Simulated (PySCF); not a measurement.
B3LYP has the VWN-RPA correlation part, as in Gaussian. 

**C$_{4}$H$_{6}$, SMILES `C1=CCC1` (charge 0, multiplicity 1)**

Computed with B3LYP-D3(BJ)/def2-TZVP run with PySCF.

| Item | Result |
|---|---|
| HOMO | -6.94 eV |
| dipole moment | 0.15 D |
| HOMO–LUMO gap | 7.17 eV |
| LUMO | 0.23 eV |
| total energy | -4246.19 eV |
| cost | very roughly 30 core-seconds |

```xyz
10

C      0.4667    -1.0424     0.0005
C      1.1354     0.1120     0.0523
C     -0.1121     0.9718     0.0138
C     -0.8981    -0.3852    -0.0470
H      0.7716    -2.0811    -0.0061
H      2.1873     0.3627     0.1035
H     -0.2262     1.6071    -0.8673
H     -0.3044     1.5730     0.9052
H     -1.5492    -0.5760     0.8089
H     -1.4710    -0.5419    -0.9636
```
Charge 0, spin multiplicity 1.
